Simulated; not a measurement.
# CNO+ (triplet): energies up the ladder, part 2 of 2

Aim: energies up the ladder, for CNO+ (triplet), with the cost of each level. Charge +1. Spin multiplicity 3.

Gaussian bases. Earlier steps stand in the parts before.

## 8. Single point, wB97M-V/def2-TZVPP

Input file input.yaml:

```yaml
crystal:
  periodic: [false, false, false]
  atoms:
    - { symbol: "N", position_ang: [0.0, 0.0, -1.25866716] }
    - { symbol: C, position_ang: [0.0, 0.0, 0.06709827] }
    - { symbol: O, position_ang: [0.0, 0.0, 1.19156888] }
magnetization:
  spin_polarized: true
  initial_magnetization: 2
total_charge: 1
basis:
  gaussian: { orbitals: def2-TZVPP }
hamiltonian:
  xc: { name: wB97M-V }
```

On the command line:

```sh
> dft run input.yaml --threads 2 --pin off --max-ram 5120MiB --backend cpu --events-out ev --progress --plain --runs-dir out
```

What it wrote, cut to the lines that bear on the results:

```text
Warning: RAYON_NUM_THREADS=2 ignored (pool sized by the plan → 2); use --threads N
[...]
Functional definition: wB97M-V
[...]
  gx(w, u) = 1 - cx + cx01*u + cx10*w
  gss(w, u) = css00 + css04*u^4 + css10*w + css20*w^2 + css43*w^4*u^3
  gos(w, u) = cos00 + cos10*w + (cos20 + cos21*u)*w^2 + (cos60 + cos61*u)*w^6
[...]
      + integral(e_c_pw_mod_opposite_spin*gos(b97_w_opposite, b97_u_opposite)) + vv10(b, c)
486 factors; their error is unknown
96 factors; integrals over basis functions are off by at most 6.3e-5 eV
[...]
mean field -4560.60598624 eV, -167.5991787045 hartree, gradient 6.8e-5 eV, S^2 2.024295; 0 other end points of the search recorded, 0 dependent functions left out
reference -4560.60600995 eV, -167.5991795758 hartree; 11, 9 occupied and 82, 84 virtual orbitals, 486 factors
Total energy: -4560.60600995 eV, -167.5991795758 hartree
```

Wall time 2.4 s (2 threads of Oxide Virtual Turin-like (Zen 5), shared host); peak memory 0.21 GiB.

## 9. Single point, B2PLYP/def2-TZVPP

Edit input.yaml of step 8 so:

```diff
@@ -13,2 +13,2 @@
 hamiltonian:
-  xc: { name: wB97M-V }
+  xc: { name: B2PLYP }
```

On the command line:

```sh
> dft run input.yaml --threads 2 --pin off --max-ram 5120MiB --backend cpu --events-out ev --progress --plain --runs-dir out
```

What it wrote, cut to the lines that bear on the results:

```text
Warning: RAYON_NUM_THREADS=2 ignored (pool sized by the plan → 2); use --threads N
[...]
Functional definition: B2PLYP
[...]
603 factors; integrals over basis functions are off by at most 1.3e-3 eV
[...]
mean field -4554.26851968 eV, -167.3662811043 hartree, gradient 3.0e-6 eV, S^2 2.055997; 0 other end points of the search recorded, 0 dependent functions left out
3 core orbitals not correlated: weight in the atoms' cores, before any rotation towards them, 1.000 or more for the frozen orbitals, at most 0.000 for the correlated occupied ones
reference -4554.26861189 eV, -167.3662844928 hartree; 8, 6 occupied and 82, 84 virtual orbitals, 603 factors
second order -16.02749853 eV of doubles, -0.00000000 eV of singles
Total energy: -4558.59603649 eV, -167.5253144137 hartree
```

Wall time 1.8 s (2 threads of Oxide Virtual Turin-like (Zen 5), shared host); peak memory 0.15 GiB.

## 10. Single point, LDA/def2-TZVPP

Edit input.yaml of step 9 so:

```diff
@@ -13,2 +13,2 @@
 hamiltonian:
-  xc: { name: B2PLYP }
+  xc: lda
```

On the command line:

```sh
> dft run input.yaml --threads 2 --pin off --max-ram 5120MiB --backend cpu --events-out ev --progress --plain --runs-dir out
```

What it wrote:

```text
Warning: RAYON_NUM_THREADS=2 ignored (pool sized by the plan → 2); use --threads N
[... 1 set-up line as earlier in the session ...]
Functional definition: SPW92
  exchange = slater_x
  correlation = pw_c
486 factors; their error is unknown
mean field evaluation 1: about -4516.4306 eV, gradient 5.3e1 eV
mean field evaluation 2: about -4405.9387 eV, gradient 1.5e2 eV
mean field evaluation 4: about -4524.2830 eV, gradient 1.6e1 eV
mean field evaluation 8: about -4525.3625 eV, gradient 1.7e-1 eV
mean field evaluation 16: about -4525.3595 eV, gradient 2.7e-3 eV
mean field -4525.35945637 eV, -166.3038926227 hartree, gradient 4.5e-5 eV, S^2 2.008364; 0 other end points of the search recorded, 0 dependent functions left out
reference -4525.35947467 eV, -166.3038932953 hartree; 11, 9 occupied and 82, 84 virtual orbitals, 486 factors
Total energy: -4525.35947467 eV, -166.3038932953 hartree
```

It took 0.57 s on 2 threads of Oxide Virtual Turin-like (Zen 5), shared host; peak memory 0.13 GiB.

## 11. Single point, PBE0-D4/def2-SVP

Edit input.yaml of step 10 so:

```diff
@@ -11,4 +11,5 @@
 basis:
-  gaussian: { orbitals: def2-TZVPP }
+  gaussian: { orbitals: def2-SVP }
 hamiltonian:
-  xc: lda
+  xc: pbe0
+  dispersion: d4
```

On the command line:

```sh
> dft run input.yaml --threads 2 --pin off --max-ram 5120MiB --backend cpu --events-out ev --progress --plain --runs-dir out
```

What it wrote:

```text
Warning: RAYON_NUM_THREADS=2 ignored (pool sized by the plan → 2); use --threads N
[... 2 set-up lines as earlier in the session ...]
  parameter a = 0.25
[... 2 set-up lines as earlier in the session ...]
  exchange = (1 - a)*pbe_x(kappa = kappa, mu = beta*pi^2/3) + a*exact_x
[... 1 set-up line as earlier in the session ...]
416 factors; integrals over basis functions are off by at most 1.4e-3 eV
mean field evaluation 1: about -4544.8477 eV, gradient 4.1e1 eV
mean field evaluation 2: about -4509.3361 eV, gradient 9.7e1 eV
mean field evaluation 4: about -4550.9623 eV, gradient 4.4e0 eV
mean field evaluation 8: about -4551.2254 eV, gradient 9.6e-1 eV
mean field evaluation 16: about -4551.2318 eV, gradient 4.2e-4 eV
mean field -4551.23181449 eV, -167.2546842468 hartree, gradient 3.0e-5 eV, S^2 2.028035; 0 other end points of the search recorded, 0 dependent functions left out
reference -4551.23182361 eV, -167.2546845820 hartree; 11, 9 occupied and 31, 33 virtual orbitals, 416 factors
Total energy: -4551.24972361 eV, -167.2553423948 hartree
```

It took 0.72 s on 2 threads of Oxide Virtual Turin-like (Zen 5), shared host; peak memory 0.097 GiB.

## 12. Single point, PBE-D4/def2-SVP

Edit input.yaml of step 11 so:

```diff
@@ -13,3 +13,3 @@
 hamiltonian:
-  xc: pbe0
+  xc: pbe
   dispersion: d4
```

On the command line:

```sh
> dft run input.yaml --threads 2 --pin off --max-ram 5120MiB --backend cpu --events-out ev --progress --plain --runs-dir out
```

What it wrote, cut to the lines that bear on the results:

```text
Warning: RAYON_NUM_THREADS=2 ignored (pool sized by the plan → 2); use --threads N
[... 6 set-up lines as earlier in the session ...]
473 factors; their error is unknown
mean field evaluation 1: about -4543.5181 eV, gradient 4.7e1 eV
mean field evaluation 2: about -4433.3629 eV, gradient 1.4e2 eV
mean field evaluation 4: about -4550.3868 eV, gradient 1.6e1 eV
mean field evaluation 8: about -4551.5172 eV, gradient 1.4e-1 eV
mean field evaluation 16: about -4551.5173 eV, gradient 1.5e-5 eV
mean field -4551.51733277 eV, -167.2651768502 hartree, gradient 1.5e-5 eV, S^2 2.011809; 0 other end points of the search recorded, 0 dependent functions left out
reference -4551.51734505 eV, -167.2651773012 hartree; 11, 9 occupied and 31, 33 virtual orbitals, 473 factors
Total energy: -4551.53929122 eV, -167.2659838081 hartree
```

It took 0.48 s on 2 threads of Oxide Virtual Turin-like (Zen 5), shared host; peak memory 0.1 GiB.

## 13. Single point, CCSD(T)/def2-TZVPP

Edit input.yaml of step 12 so:

```diff
@@ -11,5 +11,6 @@
 basis:
-  gaussian: { orbitals: def2-SVP }
-hamiltonian:
-  xc: pbe
-  dispersion: d4
+  gaussian: { orbitals: def2-TZVPP }
+correlation:
+  method: ccsd_t
+scf:
+  omitted_lower_state_checks: [cluster_reference]
```

On the command line:

```sh
> dft run input.yaml --threads 2 --pin off --max-ram 5120MiB --backend cpu --events-out ev --progress --plain --runs-dir out
```

What it wrote, cut to the lines that bear on the results:

```text
Warning: RAYON_NUM_THREADS=2 ignored (pool sized by the plan → 2); use --threads N
[...]
Functional definition: HF
[...]
603 factors; integrals over basis functions are off by at most 1.3e-3 eV
[...]
mean field -4539.47704514 eV, -166.8227044409 hartree, gradient 1.3e-6 eV, S^2 2.156466; 0 other end points of the search recorded, 0 dependent functions left out
3 core orbitals not correlated: weight in the atoms' cores, before any rotation towards them, 1.000 or more for the frozen orbitals, at most 0.000 for the correlated occupied ones
reference -4539.47704514 eV, -166.8227044409 hartree; 8, 6 occupied and 82, 84 virtual orbitals, 603 factors
second order -12.54284674 eV of doubles, -0.00000000 eV of singles
cycle   1  -12.51753592 eV  change    2.5e-2 eV  update   1.1e-1
[...]
cycle  12  -13.20314179 eV  change    1.4e-5 eV  update   9.5e-6
perturbative correction -0.61944737 eV, -0.0227642708 hartree
Total energy: -4553.29963429 eV, -167.3306752229 hartree
Checks for a lower state left out: cluster_reference
```

Wall time 5.6 s (2 threads of Oxide Virtual Turin-like (Zen 5), shared host); peak memory 0.46 GiB.

## 14. Single point, CCSD(T)/def2-QZVPP

Edit input.yaml of step 13 so:

```diff
@@ -11,3 +11,3 @@
 basis:
-  gaussian: { orbitals: def2-TZVPP }
+  gaussian: { orbitals: def2-QZVPP.json }
 correlation:
```

On the command line:

```sh
> dft run input.yaml --threads 2 --pin off --max-ram 5120MiB --backend cpu --events-out ev --progress --plain --runs-dir out
```

What it wrote, cut to the lines that bear on the results:

```text
Warning: RAYON_NUM_THREADS=2 ignored (pool sized by the plan → 2); use --threads N
[...]
[... 1 set-up line as earlier in the session ...]
[...]
1082 factors; integrals over basis functions are off by at most 1.2e-3 eV
[...]
mean field -4539.66244311 eV, -166.8295176906 hartree, gradient 1.2e-6 eV, S^2 2.157186; 0 other end points of the search recorded, 0 dependent functions left out
3 core orbitals not correlated: weight in the atoms' cores, before any rotation towards them, 1.000 or more for the frozen orbitals, at most 0.000 for the correlated occupied ones
reference -4539.66244311 eV, -166.8295176906 hartree; 8, 6 occupied and 160, 162 virtual orbitals, 1082 factors
second order -13.48190573 eV of doubles, -0.00000000 eV of singles
cycle   1  -13.31252482 eV  change    1.7e-1 eV  update   1.1e-1
[...]
cycle  12  -14.00863219 eV  change    1.2e-5 eV  update   9.0e-6
perturbative correction -0.68380565 eV, -0.0251293940 hartree
Total energy: -4554.35488094 eV, -167.3694548221 hartree
Checks for a lower state left out: cluster_reference
```

It took 26 s on 2 threads of Oxide Virtual Turin-like (Zen 5), shared host; peak memory 1.8 GiB.

## 15. Extrapolation to the basis-set limit

CCSD(T)/CBS estimate, frozen core: CCSD(T) correlation extrapolated, from def2-TZVPP and def2-QZVPP: mean field -4539.6880 eV, total -4555.0247 eV. The exponents are 7.88 (mean field) and 2.97 (correlation).

## 16. Geometries side by side

```
             level  N1–C2 (Å)  C2–O3 (Å)  rotational constants (MHz)  highest frequency (cm⁻¹)  CPU time
PBE0-D4/def2-TZVPP     1.3258     1.1245                       11273                      2121     9.4 s
```

Constants are for the commonest isotopes at the equilibrium geometry; times are CPU times of the relaxations.

## 17. Total energies

```
               level  energy (eV)  CPU time
   PBE-D4/def2-TZVPP   -4556.8816     1.4 s
r2SCAN-D4/def2-TZVPP   -4559.4987       3 s
 B3LYP-D4/def2-TZVPP   -4561.6983     1.6 s
  wB97M-V/def2-TZVPP   -4560.6060     4.3 s
   B2PLYP/def2-TZVPP   -4558.5960     3.1 s
      LDA/def2-TZVPP   -4525.3595    0.89 s
    PBE0-D4/def2-SVP   -4551.2497     1.2 s
     PBE-D4/def2-SVP   -4551.5393    0.73 s
  CCSD(T)/def2-TZVPP   -4553.2996      10 s
  CCSD(T)/def2-QZVPP   -4554.3549      48 s
         CCSD(T)/CBS   -4555.0247         -
```

## 18. Summary of results

This closing draws on all 2 parts.

```
                         quantity             value
      N1–C2 at PBE0-D4/def2-TZVPP           1.326 Å
      C2–O3 at PBE0-D4/def2-TZVPP           1.124 Å
frequencies at PBE0-D4/def2-TZVPP  439 to 2121 cm⁻¹
            energy at CCSD(T)/CBS      -4555.025 eV
```

What this shows: No mode is imaginary, so the geometry is a minimum. These totals serve in differences with atoms or fragments at the same level; alone they don't rank the methods. <S²> exceeds the pure value by up to 0.16: some mean fields break spin symmetry, which blurs their results.
